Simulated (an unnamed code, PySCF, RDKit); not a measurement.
Pair of molecules: HF (SMILES F) (first 2 atoms) with HF (SMILES F); geometry from B3LYP-D3(BJ)/def2-TZVP, rigid monomers moved along the line of their centres of mass till F1···H4 is 2.52 Å.
(charge 0, multiplicity 1):
```xyz
4

F     -0.0019    -0.0457     0.2412
H     -0.5306    -0.7020    -0.1468
F     -0.1707    -0.4023     3.6556
H     -0.0255    -0.1805     2.7623
```

Interaction energies are E(AB) − E(A) − E(B) at the monomers' geometry in the complex; basis-set methods are counterpoise corrected. Rows marked so take none. RDKit's UFF carries no charges.

Rows in 6-31G* carry no dispersion term and start afresh at each structure (6-31G* with six Cartesian d functions).

The values were computed with the unnamed code with Gaussian orbitals; PySCF for 6-31G* rows, the dispersion terms; RDKit for the force fields. Values without a source in brackets are computed.

Task: What interaction energy does BP86/6-31G* (no counterpoise) give?

Result: -4.0 kcal/mol

Task: Give the interaction energy at the level UFF.

Result: 0.1 kcal/mol

Task: Predict the interaction energy from r2SCAN-D4/def2-TZVPPD.

Result: -2.8 kcal/mol
